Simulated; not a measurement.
# One shape, several levels: doublet HNO−

Aim: a comparison of 6 runs (U-revPBE/STO-3G, UCAM-B3LYP/STO-3G, UPBE0/STO-3G, UCCSDT(Q)/STO-3G, UCCSDT/STO-3G, UCCSD/STO-3G) of doublet HNO−. 

The results are computed with an electronic-structure code.

## 1. The molecule

The species is HNO− (3 atoms), meant as a doublet with charge -1. As SMILES of the parent species, `N=O`. Geometry: relaxed at PBE0-D4/def2-TZVP. That shape belongs to the parent species and isn't relaxed for this state.

Bond lengths: N1–O2 1.190 Å, N1–H3 1.063 Å. Angles: O2–N1–H3 108.9°.

## 2. A single-point energy at U-revPBE/STO-3G (run 1)

Input file run.yaml:

```yaml
crystal:
  periodic: [false, false, false]
  atoms:
    - symbol: N
      position_ang: [-0.283700, 0.312790, -0.117160]
    - symbol: O
      position_ang: [0.755300, 0.397200, 0.456500]
    - symbol: H
      position_ang: [-0.471600, -0.709980, -0.339350]
basis:
  gaussian: {orbitals: STO-3G}
total_charge: -1
magnetization: {spin_polarized: true, initial_magnetization: 1}
hamiltonian: {xc: {name: revPBE}}
accuracy: high
```

Started as:

```
$ dft run run.yaml --threads 1 --pin off --max-ram 3480MiB --events-out events.jsonl --progress --plain --runs-dir runs
```

The log of the run:

```text
Warning: RAYON_NUM_THREADS=1 ignored (pool sized by the plan → 1); use --threads N
Functional definition: revPBE
  name "revPBE"
  parameter kappa = 1.245
  parameter beta = 0.06672455060314922
  exchange = pbe_x(kappa = kappa, mu = beta*pi^2/3)
  correlation = pbe_c(beta = beta)
168 factors; integrals over basis functions are off by at most 3.7e-8 eV
mean field evaluation 1: about -3494.9392 eV, gradient 9.0e0 eV
mean field evaluation 2: about -3494.7261 eV, gradient 1.1e1 eV
mean field evaluation 4: about -3495.5084 eV, gradient 4.5e-1 eV
mean field evaluation 8: about -3495.4924 eV, gradient 1.0e-3 eV
mean field evaluation 16: about -3495.4924 eV, gradient 1.0e-8 eV
mean field -3495.49237671 eV, -128.4569755142 hartree, gradient 1.0e-8 eV, S^2 0.750411; 0 other end points of the search recorded, 0 dependent functions left out
reference -3495.49237795 eV, -128.4569755598 hartree; 9, 8 occupied and 2, 3 virtual orbitals, 168 factors
Total energy: -3495.49237795 eV, -128.4569755598 hartree
```

It took 0.58 s on 1 thread of AMD EPYC 7R43 (Zen 3), shared host; peak memory 0.11 GiB.

## 3. A single-point energy at UCAM-B3LYP/STO-3G (run 2)

Input file molecule.yaml:

```yaml
crystal:
  periodic: [false, false, false]
  atoms:
    - {symbol: N, position_ang: [-0.283700, 0.312790, -0.117160]}
    - {symbol: O, position_ang: [0.755300, 0.397200, 0.456500]}
    - {symbol: H, position_ang: [-0.471600, -0.709980, -0.339350]}
basis:
  gaussian:
    orbitals: STO-3G
total_charge: -1
magnetization:
  spin_polarized: true
  initial_magnetization: 1
hamiltonian:
  xc: {name: CAM-B3LYP}
accuracy: high
```

Started as:

```
$ dft run molecule.yaml --threads 1 --pin off --max-ram 3480MiB --events-out events.jsonl --progress --plain --runs-dir runs
```

The log of the run:

```text
Warning: RAYON_NUM_THREADS=1 ignored (pool sized by the plan → 1); use --threads N
Functional definition: CAM-B3LYP
  name "CAM-B3LYP"
  parameter alpha = 0.19
  parameter beta = 0.46
  parameter omega = 0.33/bohr
  parameter ac = 0.81
  exchange = (1 - alpha - beta)*b88_x + beta*b88_x_sr(omega) + alpha*exact_x + beta*exact_x_lr(omega)
  correlation = (1 - ac)*vwn5_c + ac*lyp_c
168 factors; integrals over basis functions are off by at most 3.7e-8 eV
98 factors; integrals over basis functions are off by at most 5.3e-10 eV
mean field evaluation 1: about -3494.3787 eV, gradient 5.6e0 eV
mean field evaluation 2: about -3494.5661 eV, gradient 7.6e-1 eV
mean field evaluation 4: about -3494.5703 eV, gradient 1.1e-1 eV
mean field evaluation 8: about -3494.5811 eV, gradient 4.6e-4 eV
mean field evaluation 16: about -3494.5811 eV, gradient 2.5e-8 eV
mean field -3494.58110654 eV, -128.4234869530 hartree, gradient 3.5e-8 eV, S^2 0.750613; 0 other end points of the search recorded, 0 dependent functions left out
reference -3494.58111459 eV, -128.4234872490 hartree; 9, 8 occupied and 2, 3 virtual orbitals, 168 factors
Total energy: -3494.58111459 eV, -128.4234872490 hartree
```

Wall time 0.79 s (1 thread of AMD EPYC 7R43 (Zen 3), shared host); peak memory 0.11 GiB.

Runs 3 to 5 aren't shown in full; the table further down has their settings and results.

## 4. The energy at UCCSD/STO-3G (run 6)

Input file run.yaml:

```yaml
crystal:
  periodic: [false, false, false]
  atoms:
    - {symbol: "N", position_ang: [-0.283700, 0.312790, -0.117160]}
    - {symbol: O, position_ang: [0.755300, 0.397200, 0.456500]}
    - {symbol: H, position_ang: [-0.471600, -0.709980, -0.339350]}
basis:
  gaussian: {orbitals: STO-3G}
total_charge: -1
magnetization: {spin_polarized: true, initial_magnetization: 1}
correlation: {method: ccsd, frozen_orbitals: {H: 0, "N": 1, O: 1}}
accuracy: high
scf: {omitted_lower_state_checks: [cluster_reference, increment]}
```

Started as:

```
$ dft run run.yaml --threads 1 --pin off --max-ram 3480MiB --events-out events.jsonl --progress --plain --runs-dir runs
```

The log of the run, cut to the lines that bear on the results:

```text
Warning: RAYON_NUM_THREADS=1 ignored (pool sized by the plan → 1); use --threads N
Functional definition: HF
  name "HF"
[...]
168 factors; integrals over basis functions are off by at most 3.7e-8 eV
[...]
mean field -3479.07608358 eV, -127.8536878693 hartree, gradient 2.1e-8 eV, S^2 0.751965; 0 other end points of the search recorded, 0 dependent functions left out
2 core orbitals not correlated: weight in the atoms' cores, before any rotation towards them, 1.000 or more for the frozen orbitals, at most 0.000 for the correlated occupied ones
reference -3479.07608358 eV, -127.8536878693 hartree; 7, 6 occupied and 2, 3 virtual orbitals, 168 factors
second order -1.55845268 eV of doubles, -0.00000000 eV of singles
cycle   1  -1.88694999 eV  change   -3.3e-1 eV  update   4.7e-2
[...]
cycle  21  -2.05961393 eV  change  -9.8e-10 eV  update  6.2e-10
Total energy: -3481.13569752 eV, -127.9293772853 hartree
Checks for a lower state left out: cluster_reference, increment
```

Run time: 0.16 s. Hardware: 1 thread of AMD EPYC 7R43 (Zen 3), shared host.

## 5. Overview of the runs

```csv
run,level,frozen core orbitals,energy (Eh),⟨S²⟩,wall time
1,U-revPBE/STO-3G,–,-128.456976,0.750,0.58 s
2,UCAM-B3LYP/STO-3G,–,-128.423487,0.751,0.79 s
3,UPBE0/STO-3G,–,-128.367131,0.751,0.56 s
4,UCCSDT(Q)/STO-3G,2,-127.930806,0.752,0.46 s
5,UCCSDT/STO-3G,2,-127.930761,0.752,0.32 s
6,UCCSD/STO-3G,2,-127.929377,0.752,0.16 s
```

## 6. Outcome

```
                                          quantity          value
                               run 6: total energy  -127.92938 Eh
run 6: correlation energy (2 core orbitals frozen)      -75.7 mEh
          run 6: ⟨S²⟩ of the reference determinant          0.752
                              run 6: T1 diagnostic          0.012
```

In words: Totals of different functionals can't be ranked against each other. In runs 1, 2, 3, 4, 5, 6 the basis is minimal, so dipoles, gaps and forces are rough. All runs together took 2.9 s, the longest 0.79 s.
